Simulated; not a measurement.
Candidates: hcp Cd, body-centred tetragonal In, α-phase B, hcp Be, hcp Tl. Level: HSE06 (plane waves, PAW).

The program's runs of these crystals have no spin polarisation.

Spin–orbit coupling is left out, also for the solids with elements from indium on (body-centred tetragonal In, hcp Tl); its size isn't shown.

The program's density-functional and Hartree–Fock values are scalar-relativistic unless marked +SOC, with PAW data made under PBE.

Problem. Order them by their lattice parameter c at this level, smallest first.

Solution. hcp Be (3.567 Å), body-centred tetragonal In (5.020 Å), hcp Tl (5.618 Å), hcp Cd (5.885 Å), α-phase B (12.495 Å)
